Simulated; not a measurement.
Input (B3LYP-D3(BJ)/def2-TZVP):

Input:
```yaml
crystal:
  periodic: [false, false, false]
  atoms:
    - {symbol: Cl, position_ang: [0.64700990, -0.00603625, 0.02838415]}
    - {symbol: H, position_ang: [-0.63499659, 0.00574208, -0.00296566]}
basis:
  gaussian:
    orbitals: def2-TZVP
hamiltonian:
  xc: b3lyp
  dispersion: d3bj
magnetization: {spin_polarized: true, initial_magnetization: 2}
relax: {f_tol: 0.002, max_steps: 150}
```

End of the output:

```
the calculation of the forces begins
reference -12535.44311007 eV, -460.6690374666 hartree; 10, 8 occupied and 33, 35 virtual orbitals, 307 factors
relax step   7: F+E_penalty+E_count = -12535.45628516 eV  Δ(F+E_penalty+E_count) = -2.998e-3 eV  max|allowed force component| = 1.634e-3 eV/Å  Δτ_max = 0.1167 Å  (36 SCF iters, accepted)
these checks for a lower state are left out or cut short: starts, cluster_reference, orbital_swaps, neighbouring_geometries, increment
integrals: 0.00 GiB planned
307 factors; their error is unknown
mean field: 0.09 GiB planned
mean field -12535.44312403 eV, -460.6690379795 hartree, gradient 6.3e-6 eV, S^2 2.003318; 0 other end points of the search recorded, 0 dependent functions left out
the calculation of the forces begins
reference -12535.44331327 eV, -460.6690449339 hartree; 10, 8 occupied and 33, 35 virtual orbitals, 307 factors
relax step   8: F+E_penalty+E_count = -12535.45630198 eV  Δ(F+E_penalty+E_count) = -1.682e-5 eV  max|allowed force component| = 6.690e-4 eV/Å  Δτ_max = 0.0073 Å  (29 SCF iters, accepted)
these checks for a lower state are left out or cut short: starts, cluster_reference, orbital_swaps, neighbouring_geometries, increment
integrals: 0.00 GiB planned
307 factors; their error is unknown
mean field: 0.09 GiB planned
mean field -12535.44325650 eV, -460.6690428476 hartree, gradient 2.1e-6 eV, S^2 2.003314; 0 other end points of the search recorded, 0 dependent functions left out
the calculation of the forces begins
reference -12535.44344593 eV, -460.6690498092 hartree; 10, 8 occupied and 33, 35 virtual orbitals, 307 factors
relax step   9: F+E_penalty+E_count = -12535.45630553 eV  Δ(F+E_penalty+E_count) = -3.549e-6 eV  max|allowed force component| = 3.355e-5 eV/Å  Δτ_max = 0.0051 Å  (30 SCF iters, accepted)
integrals: 0.00 GiB planned
307 factors; their error is unknown
mean field: 0.09 GiB planned
mean field evaluation 96: about -12535.4016 eV, gradient 1.2e0 eV
mean field -12535.44325650 eV, -460.6690428476 hartree, gradient 2.1e-6 eV, S^2 2.003314; 2 other end points of the search recorded, 0 dependent functions left out
the calculation of the forces begins
reference -12535.44344593 eV, -460.6690498092 hartree; 10, 8 occupied and 33, 35 virtual orbitals, 307 factors
Total energy: -12535.45649496 eV, -460.6695293523 hartree
Atom 0 at     1.623956    -0.015012     0.052274 Å, force     0.000034    -0.000000     0.000001 eV/Å
Atom 1 at    -1.611943     0.014718    -0.026856 Å, force    -0.000034     0.000000    -0.000001 eV/Å
Dipole moment:     0.013634    -0.000125     0.000333 e Å
```
